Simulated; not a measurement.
Program: an electronic-structure code.

input.yaml

```yaml
crystal:
  periodic: [false, false, false]
  atoms:
    - { symbol: Si, position_ang: [0.269745, -0.017792, 0.034873] }
    - { symbol: O, position_ang: [0.536465, -0.045018, 1.673092] }
    - { symbol: H, position_ang: [-0.215954, -0.200038, 2.254968] }
    - { symbol: H, position_ang: [1.615588, 0.114245, -0.561577] }
    - { symbol: O, position_ang: [-0.626425, 1.288133, -0.470321] }
    - { symbol: H, position_ang: [-1.576784, 1.166374, -0.567967] }
    - { symbol: H, position_ang: [0.419745, 0.082208, 0.034873] }
basis:
  gaussian: { orbitals: def2-SVP }
hamiltonian:
  xc: r2scan
  dispersion: d4
neb:
  order_check: false
  images: 5
  f_tol: 0.2
  max_iterations: 8
  final_atoms:
    - { symbol: Si, position_ang: [0.0244581, -0.26930135, -0.79810785] }
    - { symbol: O, position_ang: [0.73000321, 0.18960259, 1.24338909] }
    - { symbol: H, position_ang: [0.6142984, -0.60443446, 1.78788011] }
    - { symbol: H, position_ang: [1.6870178, 0.33620885, 1.20129351] }
    - { symbol: O, position_ang: [-0.8148241, 1.18164392, -0.98874007] }
    - { symbol: H, position_ang: [-1.62992448, 1.28315389, -0.48189695] }
    - { symbol: H, position_ang: [-1.04322893, -1.07867444, -0.00021984] }
  initial_path: idpp
```

Run as:

```bash
$ dft run input.yaml --threads 1 --pin off --max-ram 2048MiB --backend cpu --events-out ev --progress --plain --runs-dir out
```

Problem. What happens when this is run, and what is wrong with the input?

Solution. The last atom was typed 0.18 Å from the first. The program accepted the input, but its numbers aren't properties of this system. The calculation hadn't finished when its time ran out.

```
WARN: NEB end point (image 0): max|allowed force component| = 3.673e3 eV/Å (the criterion of neb.relax_end_points is 4.000e-2). That is over neb.f_tol: it is no minimum, so the barrier can be far off. Relax it first
NEB end point (image 6): max|allowed force component| = 1.202e-2 eV/Å (the criterion of neb.relax_end_points is 4.000e-2)
NEB iter   1: max|band force component| = 3.513e2 eV/Å  barrier→ = 0.0000 eV  barrier← = 452.4822 eV  Δτ_max = 0.2000 Å  (191 SCF iters)
NEB iter   2: max|band force component| = 1.063e2 eV/Å  barrier→ = 0.0000 eV  barrier← = 452.4822 eV  Δτ_max = 0.2000 Å  (176 SCF iters)
NEB iter   3: max|band force component| = 5.636e1 eV/Å  barrier→ = 0.0000 eV  barrier← = 452.4822 eV  Δτ_max = 0.2000 Å  (175 SCF iters)
NEB iter   4: max|band force component| = 5.036e1 eV/Å  barrier→ = 0.0000 eV  barrier← = 452.4822 eV  Δτ_max = 0.2000 Å  (174 SCF iters)
NEB iter   5: max|band force component| = 2.186e1 eV/Å  barrier→ = 0.0000 eV  barrier← = 452.4822 eV  Δτ_max = 0.2000 Å  (161 SCF iters)
Error: SIGTERM received: run cancelled behind 304 evaluations of the mean field
```

The r2SCAN-D4/def2-SVP path search behind this (7 atoms in its input) was stopped at its time limit after 90 s of wall time on one thread of Arm Neoverse V1, with a peak memory of 0.11 GiB. The host was shared, so the time is rough. The program was a development build.
